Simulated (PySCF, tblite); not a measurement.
# C2H4O2: protonation

Aim: compute the protonation of C2H4O2 (`CC(=O)O`).

Programs: tblite 0.8.0 and PySCF 2.14.0, with routines of our own; each step states its level. All values are computed. Atoms count from 0.

## 1. The system as given

8 atoms, charge 0, multiplicity 1; geometry from: start built from the parent or by distance geometry.

## 2. Optimising the geometry with GFN2-xTB

The job: settings as JSON, then the geometry in Å.

```
{"job": {"kind": "relax", "xc": "GFN2-xTB", "basis": "xTB"}, "charge": 0, "multiplicity": 1}
C     -0.971900    -0.056900    -0.063400
C      0.448600     0.300400     0.074200
O      0.859700     1.457200     0.400300
O      1.372700    -0.734700    -0.125800
H     -1.471700    -0.147900     0.948500
H     -1.449700     0.787100    -0.637200
H     -1.156500    -0.977700    -0.627900
H      2.386900    -0.608600    -0.017900
```

Command:

```sh
> OMP_NUM_THREADS=1 python redox_run.py task.json out
```

One launch serves the whole session: the jobs run in the order shown.

What it wrote:

```text
step      E/eV     max force
  0    -392.93220    5.172
  1    -393.13289    5.908
  2    -393.31781    1.013
  3    -393.35713    0.808
  4    -393.43106    0.549
  5    -393.44381    0.383
  6    -393.46194    0.298
  7    -393.46655    0.276
  8    -393.46948    0.126
  9    -393.47027    0.103
 10    -393.47101    0.095
 11    -393.47144    0.093
 12    -393.47171    0.053
 13    -393.47193    0.049
 14    -393.47216    0.064
 15    -393.47236    0.052
 16    -393.47248    0.023
 17    -393.47253    0.021
 18    -393.47257    0.029
 19    -393.47261    0.028
 20    -393.47264    0.016
 21    -393.47265    0.009
```

Relaxation path:

```
step  energy from step 0 (eV)  largest force (eV/Å)
   0                   0.0000                5.1718
   1                  -0.2007                5.9075
   2                  -0.3856                1.0125
   3                  -0.4249                0.8083
   4                  -0.4989                0.5490
   5                  -0.5116                0.3829
   6                  -0.5297                0.2979
   7                  -0.5343                0.2763
   8                  -0.5373                0.1263
   9                  -0.5381                0.1030
  10                  -0.5388                0.0952
  11                  -0.5392                0.0934
  12                  -0.5395                0.0535
  13                  -0.5397                0.0488
  14                  -0.5400                0.0643
  15                  -0.5402                0.0522
  16                  -0.5403                0.0227
  17                  -0.5403                0.0215
  18                  -0.5404                0.0286
  19                  -0.5404                0.0285
  20                  -0.5404                0.0162
  21                  -0.5404                0.0092
```

Close pairs (by a distance rule), those that changed most:

| bond | before (Å) | after (Å) | change (Å) |
| --- | --- | --- | --- |
| C1–O2 | 1.270 | 1.201 | -0.070 |
| C1–O3 | 1.402 | 1.340 | -0.062 |
| O3–H7 | 1.028 | 0.970 | -0.057 |
| C0–H4 | 1.132 | 1.088 | -0.044 |
| C0–H5 | 1.127 | 1.086 | -0.041 |
| C0–C1 | 1.471 | 1.502 | +0.031 |
| C0–H6 | 1.096 | 1.085 | -0.011 |

The end geometry stands in the next job.

## 3. Harmonic vibrations with GFN2-xTB

The job: settings as JSON, then the geometry in Å.

```
{"job": {"kind": "ir", "xc": "GFN2-xTB", "basis": "xTB"}, "charge": 0, "multiplicity": 1}
C     -0.960174    -0.042663    -0.080416
C      0.491240     0.304392     0.088644
O      0.925084     1.382353     0.390309
O      1.285088    -0.753086    -0.129509
H     -1.410642    -0.137091     0.905709
H     -1.468121     0.759731    -0.607985
H     -1.060773    -0.982410    -0.613439
H      2.216412    -0.512402    -0.002445
```

What it wrote:

```text
mode    cm-1     km/mol
  1     -34.8      1.89
  2     406.1      3.96
  3     527.5     18.43
  4     563.8     45.91
  5     673.8    197.50
  6     895.2      6.09
  7     995.6     34.81
  8    1010.0     35.15
  9    1155.9    248.63
 10    1243.0    186.50
 11    1368.3     54.29
 12    1438.2     11.37
 13    1444.8      4.48
 14    1799.4    501.96
 15    3029.2      2.66
 16    3053.2      2.10
 17    3071.5      8.41
 18    3448.3     27.77
ZPE 156.463  H(298)-E 171.273  G(298)-E 85.417 kJ/mol  S 287.96 J/(mol K)
```

Which atoms move in the most intense modes:

```
cm⁻¹  km/mol                               atoms
 564    45.9  O2 38 %, O3 18 %, C0 16 %, H7 13 %
 674   197.5           H7 62 %, C1 15 %, O3 13 %
 996    34.8  H6 36 %, C0 21 %, H5 19 %, O3 10 %
1010    35.1  H4 33 %, C1 23 %, C0 18 %, H5 14 %
1156   248.6                    H7 46 %, O3 26 %
1243   186.5                    C1 59 %, H7 21 %
1368    54.3  H4 28 %, H5 26 %, H6 24 %, C0 22 %
1799   502.0                    C1 63 %, O2 35 %
```

## 4. Optimising the geometry at PBE0-D3(BJ)/def2-SVP

The job, as its differences from that of step 3:

```diff
@@ -1,2 +1,2 @@
-{"job": {"kind": "ir", "xc": "GFN2-xTB", "basis": "xTB"}, "charge": 0, "multiplicity": 1}
+{"job": {"xc": "PBE0", "basis": "def2-SVP", "d3": "d3bj", "grid": 1, "kind": "geom"}, "charge": 0, "multiplicity": 1}
 C     -0.960174    -0.042663    -0.080416
```

What it wrote:

```text
step   0  E = -228.66801405  max force = 0.010120
step   1  E = -228.66883703  max force = 0.002111
step   2  E = -228.66856384  max force = 0.003880
step   3  E = -228.66891797  max force = 0.001364
step   4  E = -228.66906994  max force = 0.000679
step   5  E = -228.66922697  max force = 0.001778
step   6  E = -228.66921689  max force = 0.002531
step   7  E = -228.66936511  max force = 0.001200
step   8  E = -228.66937227  max force = 0.000629
step   9  E = -228.66935872  max force = 0.000506
step  10  E = -228.66936995  max force = 0.000207
step  11  E = -228.66936670  max force = 0.000484
step  12  E = -228.66936858  max force = 0.000258
optimisation converged
```

Wall time 19 s (1 thread of Arm Neoverse V1, shared host).

Along the way: (the energy doesn't fall at every step)

| step | energy from step 0 (eV) | largest force component (eV/Å) |
| --- | --- | --- |
| 0 | 0.0000 | 0.5204 |
| 1 | -0.0224 | 0.1086 |
| 2 | -0.0150 | 0.1995 |
| 3 | -0.0246 | 0.0701 |
| 4 | -0.0287 | 0.0349 |
| 5 | -0.0330 | 0.0914 |
| 6 | -0.0327 | 0.1301 |
| 7 | -0.0368 | 0.0617 |
| 8 | -0.0370 | 0.0323 |
| 9 | -0.0366 | 0.0260 |
| 10 | -0.0369 | 0.0106 |
| 11 | -0.0368 | 0.0249 |
| 12 | -0.0369 | 0.0133 |

Close pairs (by a distance rule), those that changed most:

| bond | before (Å) | after (Å) | change (Å) |
| --- | --- | --- | --- |
| C0–H6 | 1.085 | 1.099 | +0.014 |
| C0–H4 | 1.088 | 1.100 | +0.012 |
| C0–H5 | 1.086 | 1.095 | +0.009 |
| C0–C1 | 1.502 | 1.499 | -0.003 |
| C1–O3 | 1.340 | 1.343 | +0.002 |
| C1–O2 | 1.201 | 1.202 | +0.001 |
| O3–H7 | 0.970 | 0.970 | -0.001 |

The end geometry stands in the next job.

| at the end point | value |
| --- | --- |
| point group (found at 0.08 Å tolerance) | Cs |
| rotational constants (GHz, main isotopes) | 11.476, 9.523, 5.379 |
| dipole moment (D) | 1.66 |

## 5. Harmonic vibrations (C₂H₄O₂): PBE0-D3(BJ)/def2-SVP

The job: settings as JSON, then the geometry in Å.

```
{"job": {"xc": "PBE0", "basis": "def2-SVP", "d3": "d3bj", "grid": 2, "kind": "hessian"}, "charge": 0, "multiplicity": 1}
C     -0.821390    -0.129540    -0.484178
C      0.436512     0.348792     0.175910
O      0.855427     1.475099     0.159176
O      1.071504    -0.646351     0.815319
H     -1.507823    -0.535423     0.273426
H     -1.296358     0.701022    -1.017018
H     -0.589414    -0.946645    -1.182337
H      1.863422    -0.250758     1.210999
```

What it wrote:

```text
coarse grid: 6824 points
cycle   1  E = -228.4716275193  dE =  5.903e-01  |g| = 8.930e-01  |ddm| = 2.847e+00
cycle   2  E = -228.1690762189  dE =  3.026e-01  |g| = 1.547e+00  |ddm| = 2.145e+00
cycle   3  E = -228.6116578797  dE = -4.426e-01  |g| = 2.712e-01  |ddm| = 1.538e+00
cycle   4  E = -228.6255416627  dE = -1.388e-02  |g| = 6.336e-02  |ddm| = 2.429e-01
cycle   5  E = -228.6262001568  dE = -6.585e-04  |g| = 1.916e-02  |ddm| = 5.508e-02
cycle   6  E = -228.6262861894  dE = -8.603e-05  |g| = 3.266e-03  |ddm| = 1.797e-02
cycle   7  E = -228.6262883215  dE = -2.132e-06  |g| = 8.689e-04  |ddm| = 3.154e-03
final grid: 66320 points
cycle   8  E = -228.6693565273  dE = -4.554e-06  |g| = 1.075e-02  |ddm| = 1.782e-02
cycle   9  E = -228.6693169765  dE =  3.955e-05  |g| = 1.797e-02  |ddm| = 2.133e-02
cycle  10  E = -228.6693781488  dE = -6.117e-05  |g| = 2.252e-03  |ddm| = 1.432e-02
cycle  11  E = -228.6693791369  dE = -9.881e-07  |g| = 2.135e-04  |ddm| = 1.728e-03
cycle  12  E = -228.6693791449  dE = -7.949e-09  |g| = 6.937e-05  |ddm| = 1.979e-04
cycle  13  E = -228.6693791460  dE = -1.116e-09  |g| = 7.113e-06  |ddm| = 6.803e-05
cycle  14  E = -228.6693791460  dE = -1.160e-11  |g| = 1.460e-06  |ddm| = 7.649e-06
converged SCF energy = -228.6693791460

mode    cm-1
  1      76.2
  2     426.8
  3     548.6
  4     601.0
  5     691.0
  6     895.8
  7     995.6
  8    1055.9
  9    1231.6
 10    1337.8
 11    1427.6
 12    1441.3
 13    1446.3
 14    1908.2
 15    3080.9
 16    3173.0
 17    3221.2
 18    3808.7
ZPE 163.694  H(298)-E 178.068  G(298)-E 93.258 kJ/mol  S 284.45 J/(mol K)
```

Run time: 39 s. Hardware: 1 thread of Arm Neoverse V1, shared host; peak memory 1.2 GiB.

Zero-point energy 163.69 kJ/mol (xTB gave 156.46).

## 6. Single point (C2H4O2): PBE0-D3(BJ)/def2-TZVP

Geometry: PBE0-D3(BJ)/def2-SVP.

The job, as its differences from that of step 5:

```diff
@@ -1,2 +1,2 @@
-{"job": {"xc": "PBE0", "basis": "def2-SVP", "d3": "d3bj", "grid": 2, "kind": "hessian"}, "charge": 0, "multiplicity": 1}
+{"job": {"kind": "sp", "xc": "PBE0", "basis": "def2-TZVP", "d3": "d3bj", "grid": 2}, "charge": 0, "multiplicity": 1}
 C     -0.821390    -0.129540    -0.484178
```

What it wrote:

```text
coarse grid: 6824 points
cycle   1  E = -228.7867134259  dE =  6.105e-01  |g| = 9.133e-01  |ddm| = 2.090e+00
cycle   2  E = -228.4746513237  dE =  3.121e-01  |g| = 1.603e+00  |ddm| = 2.045e+00
cycle   3  E = -228.9249424738  dE = -4.503e-01  |g| = 2.735e-01  |ddm| = 1.575e+00
cycle   4  E = -228.9381757795  dE = -1.323e-02  |g| = 7.077e-02  |ddm| = 1.838e-01
cycle   5  E = -228.9389063897  dE = -7.306e-04  |g| = 2.228e-02  |ddm| = 5.314e-02
cycle   6  E = -228.9390150830  dE = -1.087e-04  |g| = 3.577e-03  |ddm| = 1.526e-02
cycle   7  E = -228.9390175377  dE = -2.455e-06  |g| = 7.484e-04  |ddm| = 3.124e-03
final grid: 66320 points
cycle   8  E = -228.9343389079  dE = -2.719e-05  |g| = 1.045e-02  |ddm| = 3.152e-02
cycle   9  E = -228.9343031446  dE =  3.576e-05  |g| = 1.752e-02  |ddm| = 1.483e-02
cycle  10  E = -228.9343572400  dE = -5.410e-05  |g| = 2.218e-03  |ddm| = 1.061e-02
cycle  11  E = -228.9343581175  dE = -8.775e-07  |g| = 3.630e-04  |ddm| = 1.441e-03
cycle  12  E = -228.9343581357  dE = -1.819e-08  |g| = 1.330e-04  |ddm| = 2.107e-04
cycle  13  E = -228.9343581395  dE = -3.770e-09  |g| = 1.405e-05  |ddm| = 7.903e-05
converged SCF energy = -228.9343581395
```

Wall time 3 s (1 thread of Arm Neoverse V1, shared host); peak memory 0.55 GiB.

## 7. Optimising the geometry with GFN2-xTB

This step treats C₂H₅O₂+, `CC(O)=[OH+]`.

The job: settings as JSON, then the geometry in Å.

```
{"job": {"kind": "relax", "xc": "GFN2-xTB", "basis": "xTB"}, "charge": 1, "multiplicity": 1}
C     -0.805100    -0.135700    -0.489500
C      0.425800     0.357400     0.152900
O      0.872900     1.467500     0.162400
O      1.069000    -0.631700     0.794700
H     -1.511000    -0.539300     0.284800
H     -1.307400     0.699300    -1.025800
H     -0.589000    -0.940800    -1.193300
H      1.874900    -0.241700     1.216000
H      1.092600     0.139800    -0.640200
```

What it wrote:

```text
step      E/eV     max force
  0    -390.25623    4.052
  1    -390.49451    2.501
  2    -390.59305    0.906
  3    -390.63765    0.971
  4    -390.73981    1.934
  5    -390.88330    2.136
  6    -391.03519    2.424
  7    -391.30343    4.132
  8    -391.52656    5.686
  9    -391.74806    6.487
 10    -392.14658    6.515
 11    -392.50464    5.928
 12    -392.82585    5.990
 13    -393.17434    5.672
 14    -393.86500    4.458
 15    -394.12689    3.643
 16    -394.38666    2.259
 17    -394.53498    1.416
 18    -394.59951    1.088
 19    -394.67334    0.983
 20    -394.71447    0.645
 21    -394.75465    0.739
 22    -394.77667    0.600
 23    -394.79997    0.447
 24    -394.81333    0.359
 25    -394.82627    0.331
 26    -394.83492    0.256
 27    -394.84159    0.285
 28    -394.84721    0.224
 29    -394.85069    0.115
 30    -394.85204    0.092
 31    -394.85267    0.072
 32    -394.85308    0.073
 33    -394.85348    0.051
 34    -394.85369    0.023
 35    -394.85376    0.017
 36    -394.85378    0.015
 37    -394.85381    0.012
 38    -394.85384    0.014
 39    -394.85388    0.017
 40    -394.85391    0.013
 41    -394.85392    0.009
```

The steps of the relaxation: (not every step is listed)

```
step  energy from step 0 (eV)  largest force (eV/Å)
   0                   0.0000                4.0525
   1                  -0.2383                2.5009
   2                  -0.3368                0.9060
   3                  -0.3814                0.9710
   4                  -0.4836                1.9337
   5                  -0.6271                2.1360
   6                  -0.7790                2.4243
   7                  -1.0472                4.1320
   8                  -1.2703                5.6858
  10                  -1.8903                6.5151
  12                  -2.5696                5.9900
  14                  -3.6088                4.4579
  16                  -4.1304                2.2590
  18                  -4.3433                1.0880
  20                  -4.4582                0.6449
  22                  -4.5204                0.6002
  24                  -4.5571                0.3594
  26                  -4.5787                0.2564
  28                  -4.5910                0.2243
  30                  -4.5958                0.0924
  32                  -4.5968                0.0725
  34                  -4.5975                0.0229
  36                  -4.5975                0.0149
  37                  -4.5976                0.0122
  38                  -4.5976                0.0144
  39                  -4.5976                0.0169
  40                  -4.5977                0.0128
  41                  -4.5977                0.0095
```

Distances of close pairs at the start and the end, largest changes first:

```csv
bond,before (Å),after (Å),change (Å)
C1–H8,1.059,1.946,+0.887
O2–H8,1.567,0.975,-0.592
C1–O2,1.197,1.284,+0.087
C1–O3,1.343,1.268,-0.076
C0–H4,1.123,1.091,-0.032
C0–H5,1.112,1.088,-0.024
O3–H7,0.989,0.981,-0.009
C0–C1,1.473,1.465,-0.008
```

The next job starts from the end point, and lists it.

## 8. Infrared spectrum with GFN2-xTB

The job: settings as JSON, then the geometry in Å.

```
{"job": {"kind": "ir", "xc": "GFN2-xTB", "basis": "xTB"}, "charge": 1, "multiplicity": 1}
C     -0.804832    -0.256827    -0.453461
C      0.488348     0.060661     0.158010
O      1.244646     1.022864    -0.230494
O      0.891918    -0.663552     1.116796
H     -1.497890    -0.636559     0.298096
H     -1.241573     0.586238    -0.984890
H     -0.667210    -1.075859    -1.168628
H      1.769764    -0.444540     1.494814
H      0.939426     1.582403    -0.968270
```

What it wrote:

```text
mode    cm-1     km/mol
  1      22.1      5.73
  2     412.7      2.20
  3     514.4     28.72
  4     532.4      6.82
  5     649.3    140.99
  6     746.5    293.38
  7     920.4     30.51
  8     983.8     56.99
  9     997.9     33.59
 10    1075.7    131.81
 11    1101.7    141.45
 12    1336.4    182.91
 13    1362.7     62.09
 14    1394.2     87.84
 15    1471.0    400.13
 16    1526.7    491.82
 17    2953.6     42.39
 18    3029.3     30.54
 19    3050.4      4.82
 20    3281.2    213.25
 21    3355.8    176.94
ZPE 183.736  H(298)-E 199.038  G(298)-E 111.907 kJ/mol  S 292.24 J/(mol K)
```

The strongest bands and the atoms that carry them (share of the mass-weighted mode):

```
cm⁻¹  km/mol                               atoms
 649   141.0                             H8 86 %
 746   293.4                    H7 78 %, O3 11 %
1102   141.4           H7 57 %, O3 23 %, O2 15 %
1336   182.9  H4 35 %, H6 33 %, H5 18 %, C0 12 %
1471   400.1           C1 52 %, O2 12 %, C0 11 %
1527   491.8                    C1 69 %, O3 20 %
3281   213.2                             H7 94 %
3356   176.9                             H8 94 %
```

## 9. Relaxing the molecule at PBE0-D3(BJ)/def2-SVP

This step treats C₂H₅O₂+, `CC(O)=[OH+]`.

The job, as its differences from that of step 8:

```diff
@@ -1,2 +1,2 @@
-{"job": {"kind": "ir", "xc": "GFN2-xTB", "basis": "xTB"}, "charge": 1, "multiplicity": 1}
+{"job": {"xc": "PBE0", "basis": "def2-SVP", "d3": "d3bj", "grid": 1, "kind": "geom"}, "charge": 1, "multiplicity": 1}
 C     -0.804832    -0.256827    -0.453461
```

What it wrote:

```text
step   0  E = -228.98614961  max force = 0.011257
step   1  E = -228.98702259  max force = 0.004830
step   2  E = -228.98707875  max force = 0.002413
step   3  E = -228.98710060  max force = 0.001687
step   4  E = -228.98711699  max force = 0.000847
step   5  E = -228.98711959  max force = 0.000090
optimisation converged
```

Run time: 9.7 s. Hardware: 1 thread of Arm Neoverse V1, shared host.

Along the way:

| step | energy from step 0 (eV) | largest force component (eV/Å) |
| --- | --- | --- |
| 0 | 0.0000 | 0.5789 |
| 1 | -0.0238 | 0.2484 |
| 2 | -0.0253 | 0.1241 |
| 3 | -0.0259 | 0.0867 |
| 4 | -0.0263 | 0.0436 |
| 5 | -0.0264 | 0.0046 |

Distances of close pairs at the start and the end, largest changes first:

| bond | before (Å) | after (Å) | change (Å) |
| --- | --- | --- | --- |
| C0–H5 | 1.088 | 1.099 | +0.011 |
| C0–H6 | 1.096 | 1.106 | +0.010 |
| C0–H4 | 1.091 | 1.097 | +0.007 |
| C1–O2 | 1.284 | 1.279 | -0.005 |
| C0–C1 | 1.465 | 1.469 | +0.004 |
| C1–O3 | 1.268 | 1.270 | +0.003 |
| O3–H7 | 0.981 | 0.979 | -0.001 |
| O2–H8 | 0.975 | 0.974 | -0.001 |

The end geometry stands in the next job.

| at the end point | value |
| --- | --- |
| point group (found at 0.08 Å tolerance) | C1 |
| rotational constants (GHz, main isotopes) | 11.084, 9.250, 5.207 |

## 10. Harmonic vibrations (C2H5O2+): PBE0-D3(BJ)/def2-SVP

The job: settings as JSON, then the geometry in Å.

```
{"job": {"xc": "PBE0", "basis": "def2-SVP", "d3": "d3bj", "grid": 2, "kind": "hessian"}, "charge": 1, "multiplicity": 1}
C     -0.832182    -0.214702    -0.429793
C      0.480127     0.063765     0.169761
O      1.374368     0.808452    -0.361334
O      0.773573    -0.488039     1.275483
H     -1.546111    -0.516020     0.347259
H     -1.209273     0.646824    -0.998239
H     -0.709521    -1.065287    -1.126122
H      1.675527    -0.278085     1.593199
H      1.115869     1.217115    -1.206831
```

What it wrote:

```text
coarse grid: 7448 points
cycle   1  E = -228.8428740747  dE =  9.662e-01  |g| = 7.296e-01  |ddm| = 2.922e+00
cycle   2  E = -228.7382958509  dE =  1.046e-01  |g| = 1.065e+00  |ddm| = 1.220e+00
cycle   3  E = -228.9451266711  dE = -2.068e-01  |g| = 7.709e-02  |ddm| = 7.368e-01
cycle   4  E = -228.9461408485  dE = -1.014e-03  |g| = 3.605e-02  |ddm| = 7.983e-02
cycle   5  E = -228.9463928239  dE = -2.520e-04  |g| = 1.118e-02  |ddm| = 3.204e-02
cycle   6  E = -228.9464138844  dE = -2.106e-05  |g| = 3.796e-03  |ddm| = 1.056e-02
cycle   7  E = -228.9464168438  dE = -2.959e-06  |g| = 3.292e-04  |ddm| = 2.825e-03
final grid: 71696 points
cycle   8  E = -228.9871270177  dE = -1.334e-05  |g| = 8.157e-03  |ddm| = 1.662e-02
cycle   9  E = -228.9871132099  dE =  1.381e-05  |g| = 1.181e-02  |ddm| = 1.352e-02
cycle  10  E = -228.9871402980  dE = -2.709e-05  |g| = 6.270e-04  |ddm| = 7.923e-03
cycle  11  E = -228.9871403824  dE = -8.444e-08  |g| = 6.981e-05  |ddm| = 5.124e-04
cycle  12  E = -228.9871403836  dE = -1.214e-09  |g| = 2.138e-05  |ddm| = 8.003e-05
cycle  13  E = -228.9871403837  dE = -9.021e-11  |g| = 8.704e-06  |ddm| = 2.320e-05
converged SCF energy = -228.9871403837

mode    cm-1
  1      50.4
  2     441.3
  3     547.9
  4     578.3
  5     642.6
  6     767.4
  7     926.2
  8    1019.7
  9    1047.1
 10    1169.5
 11    1204.7
 12    1363.8
 13    1397.9
 14    1440.9
 15    1611.8
 16    1710.6
 17    3056.0
 18    3160.0
 19    3216.9
 20    3695.8
 21    3763.7
ZPE 196.263  H(298)-E 211.092  G(298)-E 125.366 kJ/mol  S 287.53 J/(mol K)
```

It took 53 s on 1 thread of Arm Neoverse V1, shared host; peak memory 1.2 GiB.

Zero-point energy 196.26 kJ/mol (xTB gave 183.74).

## 11. Single point (C₂H₅O₂+): PBE0-D3(BJ)/def2-TZVP

Geometry: PBE0-D3(BJ)/def2-SVP.

The job, as its differences from that of step 10:

```diff
@@ -1,2 +1,2 @@
-{"job": {"xc": "PBE0", "basis": "def2-SVP", "d3": "d3bj", "grid": 2, "kind": "hessian"}, "charge": 1, "multiplicity": 1}
+{"job": {"kind": "sp", "xc": "PBE0", "basis": "def2-TZVP", "d3": "d3bj", "grid": 2}, "charge": 1, "multiplicity": 1}
 C     -0.832182    -0.214702    -0.429793
```

What it wrote:

```text
coarse grid: 7448 points
cycle   1  E = -229.1549814185  dE =  9.870e-01  |g| = 7.508e-01  |ddm| = 2.109e+00
cycle   2  E = -229.0449866421  dE =  1.100e-01  |g| = 1.116e+00  |ddm| = 8.663e-01
cycle   3  E = -229.2554623608  dE = -2.105e-01  |g| = 8.299e-02  |ddm| = 5.112e-01
cycle   4  E = -229.2565977652  dE = -1.135e-03  |g| = 3.849e-02  |ddm| = 6.156e-02
cycle   5  E = -229.2568691850  dE = -2.714e-04  |g| = 1.198e-02  |ddm| = 2.391e-02
cycle   6  E = -229.2568912663  dE = -2.208e-05  |g| = 4.453e-03  |ddm| = 8.327e-03
cycle   7  E = -229.2568949102  dE = -3.644e-06  |g| = 4.548e-04  |ddm| = 2.247e-03
final grid: 71696 points
cycle   8  E = -229.2495519448  dE = -3.938e-05  |g| = 8.026e-03  |ddm| = 2.863e-02
cycle   9  E = -229.2495397073  dE =  1.224e-05  |g| = 1.145e-02  |ddm| = 8.650e-03
cycle  10  E = -229.2495635303  dE = -2.382e-05  |g| = 8.220e-04  |ddm| = 5.339e-03
cycle  11  E = -229.2495636436  dE = -1.133e-07  |g| = 1.935e-04  |ddm| = 4.671e-04
cycle  12  E = -229.2495636522  dE = -8.608e-09  |g| = 3.328e-05  |ddm| = 1.191e-04
converged SCF energy = -229.2495636522
```

Wall time 3.3 s (1 thread of Arm Neoverse V1, shared host); peak memory 0.55 GiB.

(Part 1 of 4 ends here.)
